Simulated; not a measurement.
Species: SiN$_{3}$H$_{5}$Cl (charge 0, doublet). SMILES: [NH][Si](N)(N)Cl
Structure (B3LYP-D3(BJ)/def2-TZVP minimum search):
```xyz
10

N      0.4311     1.4595    -1.1090
Si     0.0915    -0.0748    -0.3532
N      1.3933    -1.1539    -0.1979
N     -1.1129    -0.8694    -1.2497
Cl    -0.3861     0.4580     1.6055
H     -0.3895     2.0547    -1.2445
H      2.0278    -1.0731     0.5797
H      1.8482    -1.5205    -1.0194
H     -1.2671    -1.8594    -1.1429
H     -1.9166    -0.3936    -1.6245
```
Charge 0, spin multiplicity 2.

Wanted: enthalpy of formation at 298 K, in kcal/mol. Conventions: no dispersion term unless named; spin-orbit terms left out; open shells spin-unrestricted; non-relativistic; valence correlation only; 6-31G* and kin with 6d, 5d where marked. Basis-set limits of correlation are two-point, X^-3; Hartree-Fock from the larger set. First-principles rows: single points at B3LYP-D3(BJ) geometries, with unscaled harmonic terms from B3LYP/6-31G* at its own minima, enthalpies of formation by atomisation with measured atoms.

| species | coefficient | E at PBE/6-31G*, Eh | E at wB97M-V/def2-TZVPD, Eh | H(298 K) - E, kcal/mol |
|---|---|---|---|---|
| [NH][Si](N)(N)Cl | +1 | -916.44024 | -917.04177 | 47.90 |
| Cl atom | -1 | -459.92714 | -460.12609 | - |
| H atom | -5 | -0.49743 | -0.49411 | - |
| N atom | -3 | -54.51279 | -54.59266 | - |
| Si atom | -1 | -289.20204 | -289.35271 | - |

The atoms take no thermal term, since their enthalpies of formation at 0 K are used: the result is the sum of coefficient times E, plus the molecule's thermal term, plus number times (enthalpy of formation minus H(298) - H(0)) over the atoms. Measured values of the atoms (G2/97 table in ASE), kcal/mol:

| atom | number | enthalpy of formation of the gas at 0 K | H(298) - H(0) of the element's standard state |
|---|---|---|---|
| Cl | 1 | 28.59 | 1.10 |
| H | 5 | 51.63 | 1.01 |
| N | 3 | 112.53 | 1.04 |
| Si | 1 | 106.60 | 0.76 |

Coupled cluster is a level with limits of its own, used here on species with T1 under 0.025 (0.045 for open shells) and stable references: CCSD(T)/CBS(cc-pV(T+d)Z,cc-pV(Q+d)Z). Value to compare with, CCSD(T)/CBS(cc-pV(T+d)Z,cc-pV(Q+d)Z): -51.1 kcal/mol. 1 Eh = 627.5095 kcal/mol.

**Question.** Compute it at each level from the table, and compare with CCSD(T)/CBS(cc-pV(T+d)Z,cc-pV(Q+d)Z).

**Answer.** 
- PBE/6-31G*: the sum of coefficient times E is -1.28554 Eh, or -806.69 kcal/mol; the thermal terms add 47.90; the atoms' measured terms add 720.90. Result: -37.9 kcal/mol. Its difference against CCSD(T)/CBS(cc-pV(T+d)Z,cc-pV(Q+d)Z) is 13.2 kcal/mol.
- wB97M-V/def2-TZVPD: the sum of coefficient times E is -1.31444 Eh, or -824.82 kcal/mol; the thermal terms add 47.90; the atoms' measured terms add 720.90. Result: -56.0 kcal/mol. Its difference against CCSD(T)/CBS(cc-pV(T+d)Z,cc-pV(Q+d)Z) is -4.9 kcal/mol.
